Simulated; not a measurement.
Born–Oppenheimer molecular dynamics of BH$_{4}$NO (7 atoms, charge 0, multiplicity 1). It starts at the highest image of a converged band. Of that band: Neighbouring images differ by up to 2.2 eV, so the band resolves the path poorly. A vibrational analysis at the climbing image gives one clearly imaginary mode, 1099i cm⁻¹: a first-order saddle point.

All numbers below come from an electronic-structure code, RKS CAM-B3LYP-D4/def2-SVP.

- ensemble: NVE (velocity Verlet)
- time step: 0.5 fs
- steps asked: 200
- starting velocities drawn for: 300 K
- seed: 5641

Frames 0.5 fs apart, positions in Å.

Velocities at 30 fs (Å/ps):

```
B -9.57 -6.61 4.86
H 43.10 21.31 -5.57
O 6.37 2.16 -0.49
H -23.26 -3.11 6.64
N -1.81 0.89 -3.04
H -2.35 2.77 1.43
H 9.21 3.39 -4.53
```

```xyz
7
Properties=species:S:1:pos:R:3 time_fs=30 energy_less_start_eV=-0.101 T=459
B -0.606 -0.457 0.536
H 1.651 0.163 1.014
O 1.307 0.216 0.071
H 1.695 -0.566 -0.407
N -1.169 -0.078 -0.692
H -2.203 -0.185 -0.777
H -0.798 0.341 -1.559
7
Properties=species:S:1:pos:R:3 time_fs=30.5 energy_less_start_eV=-0.101 T=459
B -0.611 -0.460 0.539
H 1.672 0.173 1.010
O 1.310 0.217 0.070
H 1.683 -0.566 -0.403
N -1.170 -0.078 -0.693
H -2.203 -0.184 -0.776
H -0.793 0.343 -1.561
7
Properties=species:S:1:pos:R:3 time_fs=31 energy_less_start_eV=-0.111 T=474
B -0.616 -0.464 0.541
H 1.691 0.183 1.001
O 1.314 0.218 0.070
H 1.671 -0.565 -0.397
N -1.171 -0.077 -0.695
H -2.201 -0.182 -0.775
H -0.788 0.344 -1.560
7
Properties=species:S:1:pos:R:3 time_fs=31.5 energy_less_start_eV=-0.126 T=495
B -0.621 -0.467 0.543
H 1.709 0.194 0.988
O 1.317 0.219 0.070
H 1.658 -0.564 -0.390
N -1.172 -0.077 -0.697
H -2.196 -0.182 -0.773
H -0.783 0.344 -1.556
7
Properties=species:S:1:pos:R:3 time_fs=32 energy_less_start_eV=-0.137 T=513
B -0.626 -0.470 0.545
H 1.725 0.203 0.973
O 1.321 0.220 0.071
H 1.646 -0.562 -0.382
N -1.174 -0.076 -0.698
H -2.190 -0.181 -0.770
H -0.778 0.344 -1.551
7
Properties=species:S:1:pos:R:3 time_fs=32.5 energy_less_start_eV=-0.140 T=517
B -0.631 -0.473 0.546
H 1.740 0.212 0.955
O 1.324 0.221 0.071
H 1.635 -0.561 -0.375
N -1.175 -0.076 -0.700
H -2.183 -0.180 -0.768
H -0.773 0.343 -1.544
7
Properties=species:S:1:pos:R:3 time_fs=33 energy_less_start_eV=-0.132 T=504
B -0.636 -0.475 0.548
H 1.754 0.221 0.936
O 1.328 0.222 0.071
H 1.624 -0.562 -0.368
N -1.176 -0.075 -0.701
H -2.177 -0.180 -0.766
H -0.767 0.343 -1.536
7
Properties=species:S:1:pos:R:3 time_fs=33.5 energy_less_start_eV=-0.115 T=478
B -0.641 -0.478 0.549
H 1.768 0.230 0.918
O 1.331 0.223 0.072
H 1.615 -0.566 -0.362
N -1.177 -0.075 -0.703
H -2.171 -0.181 -0.764
H -0.761 0.342 -1.527
7
Properties=species:S:1:pos:R:3 time_fs=34 energy_less_start_eV=-0.096 T=451
B -0.646 -0.481 0.550
H 1.783 0.238 0.901
O 1.335 0.225 0.072
H 1.607 -0.573 -0.357
N -1.178 -0.075 -0.704
H -2.167 -0.181 -0.762
H -0.755 0.342 -1.517
7
Properties=species:S:1:pos:R:3 time_fs=34.5 energy_less_start_eV=-0.084 T=433
B -0.651 -0.483 0.551
H 1.798 0.246 0.888
O 1.338 0.226 0.072
H 1.601 -0.582 -0.354
N -1.179 -0.074 -0.705
H -2.166 -0.183 -0.761
H -0.748 0.342 -1.508
7
Properties=species:S:1:pos:R:3 time_fs=35 energy_less_start_eV=-0.084 T=432
B -0.657 -0.486 0.551
H 1.816 0.254 0.878
O 1.341 0.228 0.072
H 1.595 -0.593 -0.351
N -1.180 -0.074 -0.705
H -2.167 -0.184 -0.760
H -0.740 0.343 -1.500
7
Properties=species:S:1:pos:R:3 time_fs=35.5 energy_less_start_eV=-0.093 T=445
B -0.662 -0.488 0.551
H 1.835 0.262 0.873
O 1.344 0.230 0.072
H 1.590 -0.605 -0.348
N -1.180 -0.074 -0.705
H -2.171 -0.186 -0.760
H -0.732 0.346 -1.492
```

Of the whole run (100 fs, mean temperature of the second half 558 K): The conserved energy stayed within 0.25 meV per atom of its start (net change 0.18 meV per atom), so the integration is sound. The kinetic energy rose, since the run started high on the potential surface and went downhill. It ends in pieces (BH2N + H2O), so much of that is their flight and rotation, not heat. A run of 0.1 ps of so small a system gives no equilibrium averages. The orbitals stay closed-shell, which can raise the energy where a bond breaks towards radicals; this wasn't checked here.

Run time: 5.2 min on 1 thread of Arm Neoverse V1 (shared host), peak memory 0.11 GiB.
